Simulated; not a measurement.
C3H7NO can be A, `COCC=N`, or B, `C/C=C(\N)O`.

Program: an electronic-structure code. Geometries: PBE0-D4/def2-TZVP. ΔE: electronic, gas phase. CBS: MP2 limit from def2 TZ/QZ plus the TZ coupled-cluster correction, frozen cores. DFT in def2-TZVPP. B3LYP here is the variant with VWN-RPA as its local correlation; programs differ in this. One conformer a species, not always the lowest.

A:

```xyz
12

C     0.040    1.572    0.605
O    -0.812    0.977   -0.342
C    -0.776   -0.422   -0.298
C     0.527   -0.990   -0.796
N     1.167   -1.969   -0.323
H    -0.066    2.651    0.502
H     1.091    1.300    0.442
H    -0.238    1.281    1.627
H    -0.982   -0.799    0.716
H    -1.581   -0.769   -0.956
H     0.933   -0.489   -1.682
H     0.695   -2.342    0.504
```

B:

Z-matrix (Å, degrees):
```
C
C 1 1.491
H 1 1.096 2 112.5
H 1 1.094 2 111.0 3 119.4
H 1 1.094 2 112.4 3 -121.2
C 2 1.333 1 125.5 3 105.1
H 2 1.083 1 118.4 3 -74.8
O 6 1.362 2 120.5 1 172.2
N 6 1.394 2 127.2 1 -9.4
H 8 0.964 6 107.4 2 146.0
H 9 1.012 6 113.1 2 125.2
H 9 1.008 6 113.6 2 -2.1
```

(1) Which isomer does CCSD(T)/CBS put lower? Give the gap. (Best estimate.)

(2) Give E(B) − E(A) in kcal/mol with CCSD(T)/def2-TZVPP, PBE0-D4, MP2/def2-TZVPP, B3LYP, B3LYP-D4, B2PLYP, ωB97M-V. (Best estimate.)

Largest T1 diagnostic: 0.012.

## Answers

(1) The program gave: B, by 18.9 kcal/mol.

(2) The calculation gave: CCSD(T)/def2-TZVPP -17.5, PBE0-D4 -21.6, MP2/def2-TZVPP -20.1, B3LYP -18.6, B3LYP-D4 -18.8, B2PLYP -18.6, ωB97M-V -19.4. None reverses the order clearly.

In def2-TZVPP, CCSD(T) changes the Hartree–Fock value by −2.5 kcal/mol (the triples alone add −0.2 kcal/mol) and MP2 changes it by −5.1 kcal/mol.

Wall times of runs on species here (12 atoms): PBE0-D4/def2-TZVPP single point (2 runs), 2.1 to 2.4 s each; B3LYP-D4/def2-TZVPP single point (2 runs), 3.5 to 3.9 s each; wB97M-V/def2-TZVPP single point (2 runs), 7.5 to 10 s each; PBE0-D4/def2-TZVP relaxation (2 runs), 21 s each; CCSD(T)/def2-TZVPP single point (2 runs), 2.1 to 2.8 min each. They ran on 4 threads of AMD EPYC 7R43 or Arm Neoverse V1. The hosts were shared, so the times are rough. The program was a development build.
